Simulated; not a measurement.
Input:

Input:
```yaml
crystal:
  periodic: [false, false, false]
  atoms:
    - {symbol: S, position_ang: [-0.01402208, 0.05466806, 1.64318960]}
    - {symbol: C, position_ang: [-0.00876617, 1.40594608, 0.25675546]}
    - {symbol: C, position_ang: [-0.01171034, -1.07746340, 0.34167663]}
    - {symbol: C, position_ang: [-0.00590574, 0.90696062, -0.94938707]}
    - {symbol: C, position_ang: [-0.00741824, -0.52695163, -0.89877634]}
    - {symbol: H, position_ang: [-0.00803378, 2.40534541, 0.65747370]}
    - {symbol: H, position_ang: [-0.01311640, -2.13062682, 0.59329522]}
    - {symbol: H, position_ang: [-0.00514747, -1.15935862, -1.78578664]}
basis:
  gaussian:
    orbitals: def2-TZVP
hamiltonian:
  xc: b3lyp
  dispersion: d3bj
total_charge: -1
relax: {f_tol: 0.002, max_steps: 150}
```

### Question
Predict the final energy.

### Answer
-552.46932 Eh (B3LYP-D3(BJ)/def2-TZVP). The basis has 179 functions. The run takes roughly 80 core-seconds.
